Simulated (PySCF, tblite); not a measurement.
# C4H8O: metal-cation adducts, NMR shifts

What do calculations give for the metal-cation adducts, NMR shifts of C4H8O (`C[C@@H]1O[C@@H]1C`)?

Programs: tblite 0.8.0 and PySCF 2.14.0, with routines of our own; each step states its level. All values are computed. Atoms count from 0.

### Step 1. The starting structure

13 atoms, charge 0, multiplicity 1; geometry from: start built from the parent or by distance geometry.

### Step 2. Geometry optimisation with GFN2-xTB

Job settings and geometry (Å):

```
{"job": {"kind": "relax", "xc": "GFN2-xTB", "basis": "xTB"}, "charge": 0, "multiplicity": 1}
C      1.526500     0.621200     0.001800
C      0.696600    -0.360800     0.739800
O      0.276400    -1.451400     0.009600
C     -0.741700    -0.602400     0.519100
C     -1.544200     0.061100    -0.509800
H      1.900200     1.398600     0.700900
H      0.984000     1.180100    -0.790900
H      2.427400     0.146900    -0.424800
H      1.181600    -0.693000     1.728500
H     -1.311300    -0.955300     1.435100
H     -1.979400    -0.752700    -1.164700
H     -1.009800     0.798700    -1.117200
H     -2.414900     0.609800    -0.041600
```

Run with:

```console
OMP_NUM_THREADS=1 python redox_run.py task.json out
```

This one command runs all jobs of the session in turn.

Log:

```text
step      E/eV     max force
  0    -453.66286    2.483
  1    -453.87494    0.778
  2    -453.91323    0.494
  3    -453.94359    0.327
  4    -453.95073    0.195
  5    -453.95403    0.176
  6    -453.95741    0.167
  7    -453.96135    0.190
  8    -453.96464    0.190
  9    -453.96716    0.152
 10    -453.96912    0.119
 11    -453.97070    0.111
 12    -453.97186    0.111
 13    -453.97280    0.082
 14    -453.97385    0.100
 15    -453.97500    0.095
 16    -453.97599    0.083
 17    -453.97673    0.070
 18    -453.97739    0.074
 19    -453.97809    0.099
 20    -453.97878    0.083
 21    -453.97938    0.078
 22    -453.98000    0.075
 23    -453.98082    0.090
 24    -453.98183    0.125
 25    -453.98288    0.117
 26    -453.98391    0.100
 27    -453.98502    0.097
 28    -453.98645    0.114
 29    -453.98843    0.137
 30    -453.99112    0.145
 31    -453.99478    0.200
 32    -453.99993    0.273
 33    -454.00710    0.293
 34    -454.01351    0.227
 35    -453.92005    1.072
 36    -454.01872    0.134
 37    -454.02042    0.104
 38    -454.02404    0.129
 39    -454.02516    0.117
 40    -454.02731    0.099
 41    -454.02845    0.102
 42    -454.03036    0.095
 43    -454.03149    0.058
 44    -454.03197    0.070
 45    -454.03214    0.053
 46    -454.03245    0.049
 47    -454.03274    0.037
 48    -454.03295    0.039
 49    -454.03308    0.034
 50    -454.03319    0.026
 51    -454.03329    0.023
 52    -454.03338    0.018
 53    -454.03342    0.018
 54    -454.03345    0.017
 55    -454.03348    0.015
 56    -454.03351    0.013
 57    -454.03354    0.013
 58    -454.03357    0.012
 59    -454.03361    0.012
 60    -454.03365    0.018
 61    -454.03368    0.017
 62    -454.03370    0.012
 63    -454.03372    0.010
 64    -454.03373    0.008
```

Relaxation path: (not every step is listed)

```csv
step,energy from step 0 (eV),largest force (eV/Å)
0,0.0000,2.4826
1,-0.2121,0.7776
2,-0.2504,0.4939
3,-0.2807,0.3273
4,-0.2879,0.1952
5,-0.2912,0.1758
6,-0.2945,0.1667
7,-0.2985,0.1901
8,-0.3018,0.1897
13,-0.3099,0.0820
18,-0.3145,0.0738
23,-0.3180,0.0901
28,-0.3236,0.1136
33,-0.3442,0.2930
38,-0.3612,0.1288
43,-0.3686,0.0578
48,-0.3701,0.0389
53,-0.3706,0.0180
58,-0.3707,0.0121
59,-0.3707,0.0117
60,-0.3708,0.0177
61,-0.3708,0.0169
62,-0.3708,0.0117
63,-0.3709,0.0105
64,-0.3709,0.0079
```

Distances of close pairs at the start and the end, largest changes first:

```csv
bond,before (Å),after (Å),change (Å)
C1–H8,1.150,1.090,-0.060
C3–H9,1.135,1.090,-0.045
C3–C4,1.464,1.508,+0.044
C4–H10,1.132,1.088,-0.044
C4–H12,1.131,1.088,-0.043
C0–C1,1.482,1.508,+0.026
C0–H6,1.111,1.086,-0.026
C1–O2,1.378,1.402,+0.024
```

The end geometry stands in the next job.

### Step 3. Harmonic vibrations with GFN2-xTB

Job settings and geometry (Å):

```
{"job": {"kind": "ir", "xc": "GFN2-xTB", "basis": "xTB"}, "charge": 0, "multiplicity": 1}
C      1.492291     0.677510     0.034731
C      0.742289    -0.459087     0.682860
O      0.311491    -1.528537    -0.115183
C     -0.684651    -0.719369     0.449248
C     -1.543552     0.124637    -0.458627
H      1.290456     1.604055     0.568428
H      1.197366     0.790986    -1.004065
H      2.561366     0.481018     0.068150
H      1.147899    -0.765264     1.647224
H     -1.235752    -1.200140     1.257602
H     -2.417148    -0.442343    -0.772053
H     -0.994508     0.424077    -1.346002
H     -1.876323     1.013429     0.073638
```

Log:

```text
mode    cm-1     km/mol
  1      98.1      0.01
  2     117.7      0.05
  3     258.6      0.44
  4     334.7      3.60
  5     449.0     11.44
  6     496.2      1.45
  7     848.8      3.13
  8     849.8      5.61
  9     966.5      0.69
 10     995.6     12.87
 11    1014.9      2.26
 12    1087.5      5.46
 13    1102.1     16.49
 14    1120.6     60.41
 15    1141.6     21.07
 16    1150.1      7.93
 17    1279.9      6.14
 18    1339.3     16.72
 19    1399.0      7.30
 20    1403.9      7.60
 21    1465.8     14.41
 22    1466.6      5.48
 23    1480.6      0.06
 24    1491.7     29.22
 25    1504.3     16.16
 26    2960.8     16.75
 27    2970.1     85.70
 28    3026.3      0.34
 29    3029.3     51.61
 30    3038.3      7.56
 31    3039.7     38.26
 32    3058.8      2.12
 33    3066.7     37.25
ZPE 293.400  H(298)-E 311.738  G(298)-E 217.300 kJ/mol  S 316.75 J/(mol K)
```

Which atoms move in the most intense modes:

```csv
cm⁻¹,km/mol,atoms
1121,60.4,"C3 19 %, C1 19 %, O2 19 %"
1142,21.1,"H8 21 %, H9 19 %, C3 14 %, C1 13 %"
1492,29.2,"H6 20 %, H11 20 %, H10 14 %, H7 14 %"
2961,16.8,"H9 48 %, H8 45 %"
2970,85.7,"H8 47 %, H9 45 %"
3029,51.6,"H12 50 %, H5 39 %"
3040,38.3,"H7 76 %, H10 11 %"
3067,37.2,"H11 57 %, H6 35 %"
```

### Step 4. Optimising the geometry at PBE0-D3(BJ)/def2-SVP

The job, as its differences from that of step 3:

```diff
@@ -1,2 +1,2 @@
-{"job": {"kind": "ir", "xc": "GFN2-xTB", "basis": "xTB"}, "charge": 0, "multiplicity": 1}
+{"job": {"xc": "PBE0", "basis": "def2-SVP", "d3": "d3bj", "grid": 1, "kind": "geom"}, "charge": 0, "multiplicity": 1}
 C      1.492291     0.677510     0.034731
```

Log:

```text
step   0  E = -231.99246792  max force = 0.011800
step   1  E = -231.99394465  max force = 0.001927
step   2  E = -231.99417697  max force = 0.000984
step   3  E = -231.99442053  max force = 0.001218
step   4  E = -231.99442595  max force = 0.000188
optimisation converged
```

Run time: 51 s. Hardware: 1 thread of Intel Xeon at 2.50GHz, shared host.

The steps of the relaxation:

```csv
step,energy from step 0 (eV),largest force component (eV/Å)
0,0.0000,0.6068
1,-0.0402,0.0991
2,-0.0465,0.0506
3,-0.0531,0.0626
4,-0.0533,0.0097
```

Distances of close pairs at the start and the end, largest changes first:

```csv
bond,before (Å),after (Å),change (Å)
C0–H7,1.087,1.101,+0.013
C4–H10,1.088,1.101,+0.013
C0–H5,1.088,1.101,+0.013
C4–H12,1.088,1.101,+0.013
O2–C3,1.402,1.415,+0.013
C1–O2,1.402,1.415,+0.013
C4–H11,1.086,1.098,+0.012
C0–H6,1.086,1.098,+0.012
```

The next job starts from the end point, and lists it.

```csv
at the end point,value
point group (found at 0.08 Å tolerance),Cs
"rotational constants (GHz, main isotopes)","8.218, 4.448, 3.475"
dipole moment (D),1.92
```

### Step 5. Single point (C4H8O): PBE0-D3(BJ)/def2-TZVP

Geometry: PBE0-D3(BJ)/def2-SVP.

Job settings and geometry (Å):

```
{"job": {"kind": "sp", "xc": "PBE0", "basis": "def2-TZVP", "d3": "d3bj", "grid": 2}, "charge": 0, "multiplicity": 1}
C      1.532488     0.639517     0.014153
C      0.715799    -0.387108     0.741600
O      0.284224    -1.521280     0.013654
C     -0.711495    -0.643640     0.503998
C     -1.555007     0.083682    -0.500477
H      1.590279     1.571191     0.598448
H      1.116021     0.870237    -0.975187
H      2.559677     0.271359    -0.132401
H      1.090806    -0.627833     1.748584
H     -1.278741    -1.054081     1.353911
H     -2.287477    -0.606148    -0.947567
H     -0.951944     0.504746    -1.315613
H     -2.114255     0.899879    -0.017068
```

Log:

```text
coarse grid: 10392 points
cycle   1  E = -232.1843010025  dE =  5.841e-01  |g| = 6.094e-01  |ddm| = 2.521e+00
cycle   2  E = -232.0724589070  dE =  1.118e-01  |g| = 9.963e-01  |ddm| = 1.442e+00
cycle   3  E = -232.2574844205  dE = -1.850e-01  |g| = 1.190e-01  |ddm| = 1.045e+00
cycle   4  E = -232.2601858541  dE = -2.701e-03  |g| = 3.798e-02  |ddm| = 8.486e-02
cycle   5  E = -232.2605094704  dE = -3.236e-04  |g| = 5.304e-03  |ddm| = 2.798e-02
cycle   6  E = -232.2605151304  dE = -5.660e-06  |g| = 8.226e-04  |ddm| = 4.878e-03
final grid: 99016 points
cycle   7  E = -232.2511632269  dE = -5.342e-05  |g| = 1.107e-02  |ddm| = 5.440e-02
cycle   8  E = -232.2511294354  dE =  3.379e-05  |g| = 1.751e-02  |ddm| = 1.490e-02
cycle   9  E = -232.2511861226  dE = -5.669e-05  |g| = 1.907e-03  |ddm| = 1.019e-02
cycle  10  E = -232.2511868663  dE = -7.437e-07  |g| = 2.316e-04  |ddm| = 1.667e-03
cycle  11  E = -232.2511868786  dE = -1.229e-08  |g| = 5.061e-05  |ddm| = 2.138e-04
cycle  12  E = -232.2511868792  dE = -6.024e-10  |g| = 1.169e-05  |ddm| = 5.639e-05
converged SCF energy = -232.2511868792
```

It took 22 s on 1 thread of Intel Xeon at 2.50GHz, shared host; peak memory 0.64 GiB.

### Step 6. Relaxing the molecule with GFN2-xTB

This step treats C₄H₈AuO+, `C[C@@H]1O[C@@H]1C.[Au+]`.

Job settings and geometry (Å):

```
{"job": {"kind": "relax", "xc": "GFN2-xTB", "basis": "xTB"}, "charge": 1, "multiplicity": 1}
C      1.548700     0.633400     0.008900
C      0.705100    -0.378500     0.718600
O      0.301700    -1.528900     0.016800
C     -0.714000    -0.629000     0.483400
C     -1.558200     0.079800    -0.489100
H      1.579300     1.569500     0.589700
H      1.116400     0.876100    -0.986200
H      2.571100     0.280400    -0.127400
H      1.099800    -0.634700     1.747400
H     -1.288100    -1.056800     1.359200
H     -2.294400    -0.610100    -0.954400
H     -0.960400     0.498000    -1.315700
H     -2.125400     0.902200    -0.000500
Au     0.812100    -3.413700    -0.803900
```

Log:

```text
step      E/eV     max force
  0    -546.65428    2.334
  1    -546.77674    0.526
  2    -546.78874    0.433
  3    -546.80266    0.336
  4    -546.81030    0.279
  5    -546.81531    0.175
  6    -546.81942    0.181
  7    -546.82384    0.214
  8    -546.82828    0.256
  9    -546.83362    0.269
 10    -546.84094    0.250
 11    -546.85072    0.387
 12    -546.86193    0.489
 13    -546.87446    0.424
 14    -546.88434    0.263
 15    -546.89529    0.298
 16    -546.90532    0.298
 17    -546.91350    0.285
 18    -546.92040    0.256
 19    -546.92711    0.217
 20    -546.93431    0.294
 21    -546.94082    0.305
 22    -546.94573    0.207
 23    -546.94923    0.160
 24    -546.95237    0.193
 25    -546.95399    0.140
 26    -546.95477    0.047
 27    -546.95513    0.042
 28    -546.95549    0.065
 29    -546.95594    0.085
 30    -546.95639    0.071
 31    -546.95679    0.060
 32    -546.95719    0.056
 33    -546.95762    0.068
 34    -546.95811    0.079
 35    -546.95865    0.072
 36    -546.95922    0.078
 37    -546.95974    0.061
 38    -546.96007    0.046
 39    -546.96022    0.027
 40    -546.96030    0.019
 41    -546.96035    0.021
 42    -546.96038    0.016
 43    -546.96041    0.013
 44    -546.96043    0.013
 45    -546.96045    0.021
 46    -546.96048    0.023
 47    -546.96052    0.020
 48    -546.96058    0.021
 49    -546.96064    0.023
 50    -546.96071    0.031
 51    -546.96079    0.035
 52    -546.96087    0.034
 53    -546.96097    0.033
 54    -546.96105    0.027
 55    -546.96110    0.022
 56    -546.96115    0.021
 57    -546.96122    0.025
 58    -546.96134    0.039
 59    -546.96148    0.044
 60    -546.96161    0.032
 61    -546.96169    0.023
 62    -546.96175    0.025
 63    -546.96184    0.036
 64    -546.96196    0.038
 65    -546.96206    0.026
 66    -546.96211    0.020
 67    -546.96213    0.014
 68    -546.96215    0.014
 69    -546.96216    0.007
```

Along the way: (not every step is listed)

```csv
step,energy from step 0 (eV),largest force (eV/Å)
0,0.0000,2.3336
1,-0.1225,0.5258
2,-0.1345,0.4334
3,-0.1484,0.3361
4,-0.1560,0.2790
5,-0.1610,0.1753
6,-0.1651,0.1814
7,-0.1696,0.2135
8,-0.1740,0.2561
13,-0.2202,0.4242
18,-0.2661,0.2557
23,-0.2949,0.1596
28,-0.3012,0.0646
33,-0.3033,0.0682
38,-0.3058,0.0463
43,-0.3061,0.0130
48,-0.3063,0.0207
53,-0.3067,0.0327
58,-0.3071,0.0391
63,-0.3076,0.0363
64,-0.3077,0.0382
65,-0.3078,0.0265
66,-0.3078,0.0202
67,-0.3079,0.0136
68,-0.3079,0.0136
69,-0.3079,0.0073
```

Close pairs (by a distance rule), those that changed most:

```csv
bond,before (Å),after (Å),change (Å)
C3–H9,1.131,1.086,-0.045
C1–H8,1.131,1.086,-0.045
O2–Au13,2.118,2.074,-0.044
C1–O2,1.407,1.443,+0.036
C3–C4,1.470,1.499,+0.029
C0–H6,1.112,1.085,-0.027
C4–H10,1.111,1.087,-0.024
C4–H12,1.112,1.088,-0.024
```

The final coordinates are the input of the step that follows.

### Step 7. Harmonic vibrations with GFN2-xTB

Job settings and geometry (Å):

```
{"job": {"kind": "ir", "xc": "GFN2-xTB", "basis": "xTB"}, "charge": 1, "multiplicity": 1}
C      1.503976     0.695289     0.017669
C      0.752693    -0.449714     0.626613
O      0.336862    -1.483241    -0.290089
C     -0.677334    -0.712760     0.387754
C     -1.549116     0.133499    -0.489893
H      1.352544     1.580131     0.632505
H      1.163864     0.906058    -0.991020
H      2.568245     0.475757    -0.010074
H      1.170159    -0.820421     1.558040
H     -1.210298    -1.258726     1.160294
H     -2.402728    -0.442002    -0.838713
H     -1.007659     0.512039    -1.350685
H     -1.918033     0.975387     0.092370
Au     0.710511    -3.523475    -0.258046
```

Log:

```text
mode    cm-1     km/mol
  1      95.7      0.23
  2     108.8      0.00
  3     123.1      1.01
  4     136.1      2.09
  5     176.3      2.63
  6     269.7      0.73
  7     331.8      2.08
  8     490.1      3.09
  9     499.6      4.24
 10     790.7      6.43
 11     827.0     28.29
 12     910.6      0.50
 13     981.9     15.38
 14    1005.6      0.02
 15    1027.4     29.82
 16    1064.1     75.02
 17    1096.8     21.08
 18    1129.9     29.13
 19    1147.6      3.76
 20    1243.8     11.17
 21    1304.5      3.04
 22    1388.6     15.99
 23    1393.1     27.04
 24    1410.0     58.10
 25    1431.7     30.65
 26    1448.5      0.53
 27    1451.4     26.81
 28    1468.8     24.74
 29    3018.5      0.52
 30    3026.0     11.04
 31    3041.1      1.22
 32    3043.0      2.84
 33    3055.4      1.49
 34    3056.7      0.63
 35    3074.3      0.97
 36    3081.6      4.06
ZPE 293.980  H(298)-E 317.541  G(298)-E 203.202 kJ/mol  S 383.49 J/(mol K)
```

Which atoms move in the most intense modes:

```csv
cm⁻¹,km/mol,atoms
827,28.3,"C1 19 %, C3 19 %, O2 19 %"
1027,29.8,"C3 16 %, C1 16 %, C4 10 %"
1064,75.0,"H5 13 %, H12 12 %, C1 12 %, C3 12 %"
1130,29.1,"H8 20 %, H9 19 %, C1 13 %, C3 13 %"
1393,27.0,"H5 17 %, H12 16 %, H6 13 %, H11 13 %"
1410,58.1,"C1 27 %, C3 26 %"
1432,30.6,"H12 23 %, H5 22 %, H11 14 %, H6 13 %"
1451,26.8,"H5 19 %, H12 18 %, H11 13 %, H6 12 %"
```

### Step 8. Geometry optimisation at PBE0-D3(BJ)/def2-SVP

This step treats C4H8AuO+, `C[C@@H]1O[C@@H]1C.[Au+]`.

The job, as its differences from that of step 7:

```diff
@@ -1,2 +1,2 @@
-{"job": {"kind": "ir", "xc": "GFN2-xTB", "basis": "xTB"}, "charge": 1, "multiplicity": 1}
+{"job": {"xc": "PBE0", "basis": "def2-SVP", "d3": "d3bj", "grid": 1, "kind": "geom"}, "charge": 1, "multiplicity": 1}
 C      1.503976     0.695289     0.017669
```

Log:

```text
step   0  E = -367.44145758  max force = 0.018431
step   1  E = -367.44342424  max force = 0.004152
step   2  E = -367.44356684  max force = 0.000874
step   3  E = -367.44362816  max force = 0.000808
step   4  E = -367.44363580  max force = 0.000303
optimisation converged
```

Wall time 2 min (1 thread of Intel Xeon at 2.50GHz, shared host); peak memory 0.65 GiB.

Relaxation path:

```csv
step,energy from step 0 (eV),largest force component (eV/Å)
0,0.0000,0.9478
1,-0.0535,0.2135
2,-0.0574,0.0449
3,-0.0591,0.0415
4,-0.0593,0.0156
```

Distances of close pairs at the start and the end, largest changes first:

```csv
bond,before (Å),after (Å),change (Å)
C1–O2,1.443,1.471,+0.028
O2–C3,1.443,1.471,+0.028
C0–H5,1.088,1.101,+0.013
C4–H12,1.088,1.101,+0.013
C4–H10,1.087,1.100,+0.013
C0–H7,1.087,1.100,+0.013
C4–H11,1.085,1.096,+0.011
C0–H6,1.085,1.096,+0.011
```

The end geometry stands in the next job.

```csv
at the end point,value
point group (found at 0.08 Å tolerance),Cs
"rotational constants (GHz, main isotopes)","4.297, 0.814, 0.718"
```

### Step 9. Single point (C4H8AuO+): PBE0-D3(BJ)/def2-TZVP

Geometry: PBE0-D3(BJ)/def2-SVP.

Job settings and geometry (Å):

```
{"job": {"kind": "sp", "xc": "PBE0", "basis": "def2-TZVP", "d3": "d3bj", "grid": 2}, "charge": 1, "multiplicity": 1}
C      1.539585     0.682337    -0.001598
C      0.736881    -0.390786     0.645542
O      0.333031    -1.495703    -0.236931
C     -0.691906    -0.655949     0.401110
C     -1.564574     0.105275    -0.533514
H      1.548023     1.560500     0.662939
H      1.136034     0.981389    -0.976247
H      2.582264     0.357555    -0.129900
H      1.119038    -0.749110     1.608718
H     -1.213096    -1.181697     1.209873
H     -2.326962    -0.555747    -0.970530
H     -0.999666     0.583070    -1.342730
H     -2.093229     0.884201     0.037994
Au     0.692460    -3.542238    -0.119116
```

Log:

```text
coarse grid: 54616 points
cycle   1  E = -365.8048034197  dE = -1.219e+01  |g| = 2.502e+00  |ddm| = 9.551e+00
cycle   2  E = -330.5130566441  dE =  3.529e+01  |g| = 7.467e+00  |ddm| = 4.491e+01
cycle   3  E = -367.2752102435  dE = -3.676e+01  |g| = 9.572e-01  |ddm| = 4.475e+01
cycle   4  E = -367.5226104532  dE = -2.474e-01  |g| = 9.185e-01  |ddm| = 3.030e+00
cycle   5  E = -367.6860112277  dE = -1.634e-01  |g| = 2.789e-01  |ddm| = 9.554e-01
cycle   6  E = -367.6960516165  dE = -1.004e-02  |g| = 1.755e-01  |ddm| = 2.901e-01
cycle   7  E = -367.7020166898  dE = -5.965e-03  |g| = 3.874e-02  |ddm| = 1.589e-01
cycle   8  E = -367.7024173696  dE = -4.007e-04  |g| = 1.635e-02  |ddm| = 6.836e-02
cycle   9  E = -367.7024832475  dE = -6.588e-05  |g| = 4.875e-03  |ddm| = 1.900e-02
cycle  10  E = -367.7024889939  dE = -5.746e-06  |g| = 1.846e-03  |ddm| = 4.684e-03
final grid: 114608 points
cycle  11  E = -367.7025478825  dE =  1.336e-07  |g| = 2.423e-03  |ddm| = 6.548e-03
cycle  12  E = -367.7025471007  dE =  7.817e-07  |g| = 3.210e-03  |ddm| = 4.740e-03
cycle  13  E = -367.7025490000  dE = -1.899e-06  |g| = 4.281e-04  |ddm| = 2.683e-03
cycle  14  E = -367.7025490335  dE = -3.350e-08  |g| = 5.288e-05  |ddm| = 3.193e-04
cycle  15  E = -367.7025490340  dE = -5.290e-10  |g| = 2.077e-05  |ddm| = 5.524e-05
converged SCF energy = -367.7025490340
```

It took 51 s on 1 thread of Intel Xeon at 2.50GHz, shared host; peak memory 0.77 GiB.

### Step 10. Single point (Au+): PBE0-D3(BJ)/def2-TZVP

Geometry: atom.

Job settings and geometry (Å):

```
{"job": {"kind": "sp", "xc": "PBE0", "basis": "def2-TZVP", "d3": "d3bj", "grid": 2}, "charge": 1, "multiplicity": 1}
Au     0.000000     0.000000     0.000000
```

Log:

```text
coarse grid: 8936 points
cycle   1  E = -134.9673466802  dE = -1.356e+01  |g| = 1.585e+00  |ddm| = 7.914e+00
cycle   2  E = -134.8244402884  dE =  1.429e-01  |g| = 1.848e+00  |ddm| = 1.879e+00
cycle   3  E = -135.3628814524  dE = -5.384e-01  |g| = 6.288e-02  |ddm| = 1.007e+00
cycle   4  E = -135.3636762506  dE = -7.948e-04  |g| = 6.256e-03  |ddm| = 4.230e-02
cycle   5  E = -135.3636818325  dE = -5.582e-06  |g| = 2.115e-04  |ddm| = 3.545e-03
final grid: 15592 points
cycle   6  E = -135.3636821580  dE = -4.377e-11  |g| = 2.233e-04  |ddm| = 2.436e-04
cycle   7  E = -135.3636821580  dE =  1.916e-11  |g| = 2.238e-04  |ddm| = 2.518e-04
cycle   8  E = -135.3636821658  dE = -7.763e-09  |g| = 8.309e-08  |ddm| = 1.260e-04
converged SCF energy = -135.3636821658
```

Run time: 0.61 s. Hardware: 1 thread of Intel Xeon at 2.50GHz, shared host.

(Continued in part 2 of 3.)
